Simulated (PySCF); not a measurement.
# CF (SMILES [C]F): UHF/STO-3G

What is the vertical ionisation energy of CF at UHF/STO-3G? Input form: a Python script.

The calculation is run with PySCF 2.14.0.

4 further runs of the same task are left out: 4 set aside as unsound or not needed. Runs told in other sessions of the task aren't counted.

### 1 The structure to begin with

The species is CF (2 atoms), meant as a doublet with charge 0. SMILES: `[C]F`. The shape is that of a GFN2-xTB optimisation.

Bond lengths: C1–F2 1.274 Å.

### 2 A single-point energy at UHF/STO-3G

job.py

```python
from pyscf import gto

molecule = gto.M(
    atom='''
C      0.000000     0.000000     0.000000
F      0.000000     0.000000     1.274400
''',
    basis='sto-3g',
    spin=1,
    verbose=3,
    max_memory=1860,
)

mf = molecule.UHF()
mf.conv_tol = 1e-10
mf.kernel()
if not mf.converged:
    mf = mf.newton().run(mf.mo_coeff, mf.mo_occ)

e_tot = mf.e_tot
print('E = %.10f Eh' % e_tot)
```

Command:

```bash
$ OMP_NUM_THREADS=1 python job.py
```

What it wrote:

```text
converged SCF energy = -135.304354975723  <S^2> = 0.75331494  2S+1 = 2.0033122
E = -135.3043549757 Eh
```

It took 0.77 s on 1 thread of Arm Neoverse V1, shared host; peak memory 0.11 GiB.

### 3 The singlet cation

calc.py

```python
from pyscf import gto, scf

mol = gto.Mole()
mol.atom = [
    ('C', (0.000000, 0.000000, 0.000000)),
    ('F', (0.000000, 0.000000, 1.274400)),
]
mol.spin = 0
mol.charge = 1
mol.verbose = 3
mol.basis = 'sto-3g'
mol.max_memory = 1860
mol.build()

hf = scf.RHF(mol)
hf.conv_tol = 1e-10
hf.kernel()
if not hf.converged:
    hf = hf.newton().run(hf.mo_coeff, hf.mo_occ)

e_final = hf.e_tot
print('E(%s) = %.9f' % ('HF', e_final))
```

Command:

```bash
$ OMP_NUM_THREADS=1 python calc.py
```

What it wrote:

```text
converged SCF energy = -135.032459851885
E(HF) = -135.032459852
```

Run time: 0.64 s. Hardware: 1 thread of Arm Neoverse V1, shared host; peak memory 0.096 GiB.

### 4 Results

At UHF/STO-3G:

| quantity | value |
| --- | --- |
| doublet CF: total energy | -135.30435 Eh |
| doublet CF: dipole moment | 0.69 D |
| doublet CF: HOMO energy (highest over α and β) | -7.57 eV |
| doublet CF: LUMO energy (lowest over α and β) | 6.79 eV |
| doublet CF: ⟨S²⟩ | 0.753 |
| singlet cation: total energy | -135.03246 Eh |
| singlet cation: HOMO energy | -25.34 eV |
| singlet cation: LUMO energy | -7.11 eV |
| singlet cation: HOMO–LUMO gap | 18.23 eV |
| vertical ionisation energy (to the singlet cation) | 7.399 eV |

**Reading.** Removing an electron at fixed nuclei costs 7.40 eV (171 kcal/mol). In a minimal basis such a difference can be off by several eV, whatever the method.
